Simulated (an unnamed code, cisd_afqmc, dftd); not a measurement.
Species: CH₃Cl, charge 0, singlet. CH3Cl (SMILES CCl).
B3LYP-D3(BJ)/def2-TZVP minimum from the unnamed code:
```
C
H 1 1.0858
H 1 1.0858 2 110.57
H 1 1.0858 2 110.57 3 -122.80
Cl 1 1.7944 2 108.35 3 118.60
```
Charge 0, spin multiplicity 1.

Wanted: enthalpy of formation at 298 K (by atomisation, with harmonic B3LYP-D3(BJ) thermal terms and the atoms' measured values of the G2/97 table; no spin-orbit terms), in kJ/mol. Radicals and triplets start from unrestricted determinants; spin-orbit coupling is neglected. Cores are frozen in correlated methods. Rows without X2C or -DK are non-relativistic. AFQMC/CISD: phaseless, guided by CISD from CCSD amplitudes; bars are statistical, one sigma. Outlying blocks are dropped, and bars are widened where a walk drifts. Over all cases where full CI ran beside it in this data, AFQMC minus full CI had a median of +0.1 mEh and passed +0.4 mEh in a tenth of the cases. CBS(X,Y): correlation extrapolated as X^-3, Hartree-Fock from the larger set (Q,5: extrapolated as (X+1)exp(-9√X)). A bracket is a step between two methods taken in the basis named. The functionals are non-relativistic, so their misses hold any scalar relativity. Double hybrids freeze cores in their MP2 part. '+ core + X2C': CCSD(T) terms for core correlation (cc-pwCVTZ, 1s frozen past Ne) and scalar relativity (cc-pVTZ-DK). For partners of very few electrons the exact lower level stands in for a higher one.

Measured: -19.7 kcal/mol, -82.6 kJ/mol (Active Thermochemical Tables 1.112 (ions: stationary electron), as tabulated in the package chemicals); atomic spin-orbit terms, which the calculations lack, would raise the computed values.

```json
[
 {"level": "B3LYP/def2-TZVPD", "program": "unnamed code", "enthalpy of formation at 298 K (kJ/mol)": "-71.4", "error against that value": "11.2"},
 {"level": "B2GP-PLYP-D3(BJ)/def2-TZVPD", "program": "unnamed code + dftd3", "enthalpy of formation at 298 K (kJ/mol)": "-59.4", "error against that value": "23.2"},
 {"level": "MP2/cc-pV(5+d)Z", "program": "unnamed code", "enthalpy of formation at 298 K (kJ/mol)": "-91.5", "error against that value": "-8.9"},
 {"level": "CCSD(T)/cc-pV(5+d)Z", "program": "unnamed code", "enthalpy of formation at 298 K (kJ/mol)": "-75.8", "error against that value": "6.8"},
 {"level": "CCSDT(Q)/cc-pV(D+d)Z", "program": "unnamed code", "enthalpy of formation at 298 K (kJ/mol)": "35.0", "error against that value": "117.6"},
 {"level": "CCSDT(Q)/cc-pV(T+d)Z", "program": "unnamed code", "enthalpy of formation at 298 K (kJ/mol)": "-44.2", "error against that value": "38.4"},
 {"level": "AFQMC/CISD/cc-pV(D+d)Z", "program": "cisd_afqmc", "enthalpy of formation at 298 K (kJ/mol)": "33.1 ± 0.9", "error against that value": "115.7"},
 {"level": "AFQMC/CISD/cc-pV(T+d)Z", "program": "cisd_afqmc", "enthalpy of formation at 298 K (kJ/mol)": "-46.7 ± 1.1", "error against that value": "35.9"},
 {"level": "CCSD(T)/CBS(cc-pV(Q+d)Z,cc-pV(5+d)Z) + [CCSDT(Q) - CCSD(T)]/cc-pV(D+d)Z + core + X2C", "program": "unnamed code", "enthalpy of formation at 298 K (kJ/mol)": "-87.8", "error against that value": "-5.2"},
 {"level": "CCSD(T)/CBS(cc-pV(Q+d)Z,cc-pV(5+d)Z) + [CCSDT(Q) - CCSD(T)]/cc-pV(T+d)Z + core + X2C", "program": "unnamed code", "enthalpy of formation at 298 K (kJ/mol)": "-86.9", "error against that value": "-4.3"}
]
```
